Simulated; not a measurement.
in.yaml

```yaml
crystal:
  periodic: [false, false, false]
  atoms:
    - {symbol: Si, position_ang: [0.000000, 0.000000, -3.391203]}
    - {symbol: Al, position_ang: [0.000000, 0.000000, -1.037399]}
    - {symbol: H, position_ang: [0.000000, 0.000000, 4.428601]}
basis:
  gaussian: {orbitals: 6-31G}
correlation: {active_space: {window: {electrons: 2, orbitals: 2}}}
accuracy: high
output: {forces: true}
```

```sh
$ dft run in.yaml --threads 1 --pin off --events-out ev --progress --plain --max-ram 2393MiB
```

Log:

```
559 factors; integrals over basis functions are off by at most 2.7e-9 eV
mean field evaluation 1: about -14446.3297 eV, gradient 1.2e1 eV
mean field evaluation 2: about -14446.3307 eV, gradient 1.2e1 eV
mean field evaluation 4: about -14446.9599 eV, gradient 1.0e1 eV
mean field evaluation 8: about -14449.5132 eV, gradient 1.6e-1 eV
mean field evaluation 16: about -14449.5133 eV, gradient 2.7e-8 eV
mean field evaluation 32: about -14449.5178 eV, gradient 2.7e-1 eV
mean field evaluation 64: about -14449.1693 eV, gradient 1.6e-8 eV
mean field evaluation 96: about -14449.1677 eV, gradient 3.1e-1 eV
mean field -14449.51326104 eV, -531.0098181115 hartree, gradient 2.7e-8 eV, S^2 0.000000; 9 other end points of the search recorded, 0 dependent functions left out
reference -14449.51326104 eV, -531.0098181115 hartree; 14, 14 occupied and 14, 14 virtual orbitals, 559 factors
state -14453.88998136 eV, -531.1706596165 hartree
1 active orbitals were swapped for others, from the solution at -14453.76698863 eV, -531.1661397169 hartree to that at -14453.88998136 eV, -531.1706596165 hartree; typed "places" are swapped only where nearly empty or full, and so, without "given_window_search", are "orbital_numbers", "shells" and a window whose orbitals a file names under [Active]
the calculation of the forces begins
Total energy: -14453.88998136 eV, -531.1706596165 hartree
Atom 0 at     0.000000     0.000000    -3.391203 Å, force     0.000000     0.000000    -3.132000 eV/Å
Atom 1 at     0.000000     0.000000    -1.037399 Å, force    -0.000000     0.000000     3.132816 eV/Å
Atom 2 at     0.000000     0.000000     4.428601 Å, force    -0.000000     0.000000    -0.000816 eV/Å
Dipole moment:    -0.000000     0.000000     0.075606 e Å
```

Natural occupations: 1.0000 1.0000.

Forces (eV/Å):
```
Si   0.000  0.000 -3.132
Al   0.000  0.000  3.133
H    0.000  0.000 -0.001
```

Ran on 1 thread of Arm Neoverse V2, shared host: 1.1 s wall, 0.16 GiB peak host memory.
